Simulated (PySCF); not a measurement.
# One shape, several levels: triplet ClF

We compute a comparison of 6 runs (UHF/3-21G, U-r2SCAN/cc-pVTZ, U-wB97M-V/cc-pVTZ, UBHLYP/cc-pVTZ, UM06-L/cc-pVTZ, UTPSS/cc-pVTZ) of triplet ClF. The job is set up through a Python script.

Program for the calculation: PySCF 2.14.0.

3 further runs of the same task are left out: 3 set aside as unsound or not needed. Runs told in other sessions of the task aren't counted.

## 1. Starting point

ClF: 2 atoms, total charge 0, spin state triplet. As SMILES of the parent species, `FCl`. The coordinates come from a GFN2-xTB relaxation. That shape belongs to the parent species and isn't relaxed for this state.

Bond lengths: F1–Cl2 1.682 Å.

## 2. A single-point energy at UHF/3-21G (run 1)

input.xyz reads:

```xyz
2

F      0.000000     0.000000     0.000000
Cl     0.000000     0.000000     1.682250
```

calc.py reads:

```python
from pyscf import gto

mol = gto.M(
    atom='input.xyz',
    basis='3-21g',
    max_memory=1860,
    verbose=3,
    spin=2,
)

mf = mol.UHF()
mf.conv_tol = 1e-10
mf.kernel()
if not mf.converged:
    mf = mf.newton().run(mf.mo_coeff, mf.mo_occ)

e_final = mf.e_tot
print(f'total energy: {e_final:.8f} hartree')
```

Run with:

```bash
$ OMP_NUM_THREADS=1 python calc.py
```

What it wrote:

```text
WARN: HOMO -0.158007882834426 >= LUMO -0.401607263629402

converged SCF energy = -555.997826829682  <S^2> = 2.0060999  2S+1 = 3.0040639
total energy: -555.99782683 hartree
```

It took 0.68 s on 1 thread of Arm Neoverse V2, shared host; peak memory 0.12 GiB.

## 3. The energy at U-r2SCAN/cc-pVTZ (run 2)

job.py reads:

```python
from pyscf import gto, dft

system = gto.M(
    atom='''
F      0.000000     0.000000     0.000000
Cl     0.000000     0.000000     1.682250
''',
    verbose=4,
    charge=0,
    max_memory=1860,
    spin=2,
    basis='cc-pvtz',
)

myscf = dft.UKS(system)
myscf.xc = 'r2scan'
myscf.conv_tol = 1e-10
myscf.grids.level = 5
myscf.kernel()
if not myscf.converged:
    myscf = myscf.newton().run(myscf.mo_coeff, myscf.mo_occ)

energy = myscf.e_tot
print('E(%s) = %.9f' % ('R2SCAN', energy))
```

Run with:

```bash
$ OMP_NUM_THREADS=1 python job.py
```

What it wrote:

```text
PySCF version 2.14.0

[INPUT] num. atoms = 2
[INPUT] num. electrons = 26
[INPUT] charge = 0
[INPUT] spin (= nelec alpha-beta = 2S) = 2
[INPUT] symmetry False subgroup None
[INPUT] Mole.unit = angstrom
[INPUT] Symbol           X                Y                Z      unit          X                Y                Z       unit  Magmom
[INPUT]  1 F      0.000000000000   0.000000000000   0.000000000000 AA    0.000000000000   0.000000000000   0.000000000000 Bohr   0.0
[INPUT]  2 Cl     0.000000000000   0.000000000000   1.682250000000 AA    0.000000000000   0.000000000000   3.178991773050 Bohr   0.0

nuclear repulsion = 48.1284667978957
number of shells = 18
number of NR pGTOs = 101
number of NR cGTOs = 64
basis = cc-pvtz
ecp = {}

[... 38 lines left out ...]
[... the frontier-level lines of each cycle are left out ...]
[... 11 lines left out ...]
[... 11 lines left out ...]
[... 11 lines left out ...]
[... 11 lines left out ...]
[... 1 line left out ...]
cycle= 9 E= -559.845812157503  delta_E= -9.95e-09  |g|= 7.78e-05  |ddm|= 0.000139


cycle= 10 E= -559.845812159896  delta_E= -2.39e-09  |g|= 1.16e-05  |ddm|= 4.35e-05


cycle= 11 E= -559.845812159959  delta_E= -6.32e-11  |g|= 1.76e-06  |ddm|= 1.03e-05


Extra cycle  E= -559.845812159965  delta_E= -6.37e-12  |g|= 1.4e-06  |ddm|= 7.06e-06
converged SCF energy = -559.845812159965  <S^2> = 2.0065894  2S+1 = 3.0043897
E(R2SCAN) = -559.845812160
```

Wall time 14 s (1 thread of Arm Neoverse V2, shared host); peak memory 0.34 GiB.

Runs 3 to 5 aren't shown in full; the table further down has their settings and results.

## 4. The energy at UTPSS/cc-pVTZ (run 6)

job.py reads:

```python
from pyscf import gto, dft

system = gto.Mole()
system.atom = '''
F      0.000000     0.000000     0.000000
Cl     0.000000     0.000000     3.178992
'''
system.verbose = 3
system.basis = 'cc-pvtz'
system.max_memory = 1860
system.unit = 'bohr'
system.spin = 2
system.build()

ks = dft.UKS(system, xc='tpss')
ks.conv_tol = 1e-10
ks.grids.level = 5
ks.kernel()
if not ks.converged:
    ks = ks.newton().run(ks.mo_coeff, ks.mo_occ)

e_tot = ks.e_tot
print('E = %.10f Eh' % e_tot)
```

Run with:

```bash
$ OMP_NUM_THREADS=1 python job.py
```

What it wrote:

```text
WARN: HOMO -0.17817529713834 >= LUMO -0.314554441683121

WARN: HOMO -0.122915963763839 >= LUMO -0.172214377867102

WARN: HOMO -0.188854028806571 >= LUMO -0.261081896583597

WARN: HOMO -0.193285504057465 >= LUMO -0.265139801316346

WARN: HOMO -0.192904951885424 >= LUMO -0.264239629911044

WARN: HOMO -0.192146490233357 >= LUMO -0.263033583287408

WARN: HOMO -0.192613485532414 >= LUMO -0.2633372285897

WARN: HOMO -0.19258882204498 >= LUMO -0.263293167030943

WARN: HOMO -0.192589517190401 >= LUMO -0.26329198279052

WARN: HOMO -0.192589069237606 >= LUMO -0.263292106340955

WARN: HOMO -0.192588903715722 >= LUMO -0.2632919978681

WARN: HOMO -0.192588937876762 >= LUMO -0.263292054233824

converged SCF energy = -559.948376626183  <S^2> = 2.0040915  2S+1 = 3.0027264
E = -559.9483766262 Eh
```

It took 14 s on 1 thread of Arm Neoverse V2, shared host; peak memory 0.34 GiB.

## 5. All runs side by side

| run | level | integration grid | nlc grid | energy (Eh) | dipole moment (D) | HOMO energy (eV) | ⟨S²⟩ | wall time |
| --- | --- | --- | --- | --- | --- | --- | --- | --- |
| 1 | UHF/3-21G | – | – | -555.997827 | 1.45 | -10.57 | 2.006 | 0.68 s |
| 2 | U-r2SCAN/cc-pVTZ | 5 | – | -559.845812 | 0.91 | -5.58 | 2.007 | 14 s |
| 3 | U-wB97M-V/cc-pVTZ | 5 | 1 | -559.859651 | 1.08 | -8.95 | 2.005 | 22 s |
| 4 | UBHLYP/cc-pVTZ | 5 | – | -559.870435 | 1.39 | -8.39 | 2.011 | 7.5 s |
| 5 | UM06-L/cc-pVTZ | 5 | – | -559.885040 | 0.92 | -5.37 | 2.007 | 14 s |
| 6 | UTPSS/cc-pVTZ | 5 | – | -559.948377 | 0.83 | -5.24 | 2.004 | 14 s |

## 6. Summary of results

| quantity | value |
| --- | --- |
| run 6: total energy | -559.94838 Eh |
| run 6: dipole moment | 0.83 D |
| run 6: HOMO energy (highest over α and β) | -5.24 eV |
| run 6: ⟨S²⟩ | 2.004 |

In words: The dipole moment (its size) runs from 0.83 D (UTPSS/cc-pVTZ) to 1.45 D (UHF/3-21G). The two ends differ in method and basis. Totals of different functionals can't be ranked against each other. All runs together took 73 s, the longest 22 s.
